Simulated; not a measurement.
The input, for the program:

```yaml
crystal:
  periodic: [false, false, false]
  atoms:
    - {symbol: Si, position_ang: [0.000000, 0.000000, 0.000000]}
    - {symbol: Si, position_ang: [0.000000, 0.000000, 7.661000]}
basis:
  gaussian: {orbitals: STO-3G}
correlation: {active_space: {ras: {orbitals: [14, 0, 4], electrons: 29, max_holes: 2, max_particles: 2}, fixed_orbitals: true}}
output: {forces: true}
```

```sh
$ dft run in.yaml --threads 1 --pin off --events-out ev --progress --plain --max-ram 2393MiB
```

Task: How does this run end?

Result: Stopped by an error. The input was made wrong on purpose (electron count of the space is wrong), so the run isn't a sound calculation of what was asked.
```
178 factors; integrals over basis functions are off by at most 1.5e-6 eV
mean field evaluation 1: about -15531.3787 eV, gradient 2.4e0 eV
mean field evaluation 2: about -15531.3787 eV, gradient 2.4e0 eV
mean field evaluation 4: about -15531.3857 eV, gradient 1.7e-1 eV
mean field evaluation 8: about -15531.3863 eV, gradient 6.3e-3 eV
mean field evaluation 16: about -15531.3887 eV, gradient 8.5e-4 eV
mean field evaluation 32: about -15531.3857 eV, gradient 9.7e-4 eV
mean field evaluation 64: about -15531.3878 eV, gradient 2.7e-2 eV
mean field evaluation 96: about -15531.3857 eV, gradient 5.4e-7 eV
mean field -15531.38897581 eV, -570.7680173073 hartree, gradient 4.2e-11 eV, S^2 0.000000; 20 other end points of the search recorded, 0 dependent functions left out
reference -15531.38897581 eV, -570.7680173073 hartree; 14, 14 occupied and 4, 4 virtual orbitals, 178 factors
Error: 29 electrons in 18 orbitals form no window around the highest filled level of the reference
```

The run behind this (2 atoms in its input) lasted 0.21 s of wall time on one thread of Arm Neoverse V1. The host was shared, so the time is rough. The program was a development build.
